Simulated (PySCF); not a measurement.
Gas-phase reaction: Al(CH₃)₃ + 2 C₂H₂ (acetylene) ⇌ AlH(CH₃)₂ + C₅H₆ (cyclopentadiene)

Method: PySCF energies plus ideal-gas RRHO corrections (1 bar). † marks an energy on the PBE0/def2-TZVP geometry and frequencies; other levels use their own. CCSD(T) freezes the core. 6-31G* has spherical d functions here. All species are closed-shell singlets. B3LYP is the form with VWN-RPA correlation. Methyl groups turn as free rotors in Al(CH₃)₃, AlH(CH₃)₂. AlH(CH₃)₂: computed as isolated molecules; such fragments, hydroxides, amides, oligomers or adducts are transient or little studied in the gas. CCSD(T) isn't extrapolated to the basis-set limit. The harmonic model lacks anharmonicity and excited electronic states, which grow with temperature; levels with a mode under 35 cm⁻¹ are left out.

ΔH° and ΔS° at 298 K: B3LYP/6-31G* -306 kJ, -167 J/K; B3LYP/def2-TZVP† -255 kJ, -164 J/K; BLYP/def2-TZVP† -230 kJ, -164 J/K; CCSD(T)/def2-SVP† -290 kJ, -164 J/K.

Problem. With the heat capacities included, give log10 K (1 bar) at 600, 1000, 1200, 1400, 1800 K from B3LYP/6-31G*, B3LYP/def2-TZVP†, BLYP/def2-TZVP†, CCSD(T)/def2-SVP†.

Solution. 
```csv
T (K),B3LYP/6-31G*,B3LYP/def2-TZVP†,BLYP/def2-TZVP†,CCSD(T)/def2-SVP†
600,17.7,13.4,11.1,16.3
1000,6.7,4.2,2.9,6.0
1200,4.0,2.0,0.8,3.5
1400,2.1,0.3,-0.6,1.6
1800,-0.5,-1.8,-2.5,-0.8
```
